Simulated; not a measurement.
Compare A (`FC1OCO1`) with its isomer B (`OC(O)=CF`).

Computed with an electronic-structure code on PBE0-D4/def2-TZVP structures; ΔE is electronic, products minus reactants. CCSD(T)/CBS adds triple-zeta CCSD(T) − MP2 to the extrapolated MP2 energy (def2 sets, frozen cores). Functionals use def2-TZVPP. One conformer a species, not always the lowest.

Q: Which is lower in electronic energy at CCSD(T)/CBS, and by how much? (An estimate is asked.)

A: Computed: B, by 4.5 kcal/mol.

Q: Give E(B) − E(A) in kcal/mol with PBE-D4, CCSD(T)/def2-SVP, B2PLYP, CCSD(T)/def2-TZVPP, MP2/def2-TZVPP, HF/def2-TZVPP, BLYP-D4. (An estimate is asked.)

A: The calculation gave: PBE-D4 -5.5, CCSD(T)/def2-SVP -1.1, B2PLYP -5.2, CCSD(T)/def2-TZVPP -2.5, MP2/def2-TZVPP -2.7, HF/def2-TZVPP -1.1, BLYP-D4 -8.9. None reverses the order clearly.

Q: Does the order hold for the free energy at 298.15 K (harmonic terms from PBE0-D4)? (Best estimate.)

A: the program gave: Yes: G(B) − G(A) = -6.7 kcal/mol, for one conformer each.

Largest T1 diagnostic: 0.013.

From r2SCAN to r2SCAN0 (25 % exact exchange), in def2-TZVPP and without D4, E(B) − E(A) moves by +1.5 kcal/mol. At CCSD(T), def2-SVP lies +3.4 kcal/mol from the extrapolated value and def2-TZVPP +2.0 kcal/mol.

Wall times of runs on species here (8 atoms): BLYP-D4/def2-TZVPP single point (2 runs), 1.1 to 2.4 s each; PBE0-D4/def2-TZVP vibrational analysis (2 runs), 64 to 78 s each. They ran on 2 threads of Arm Neoverse V1 or Intel Xeon Platinum 8581C. The hosts were shared with other jobs. The program was a development build.
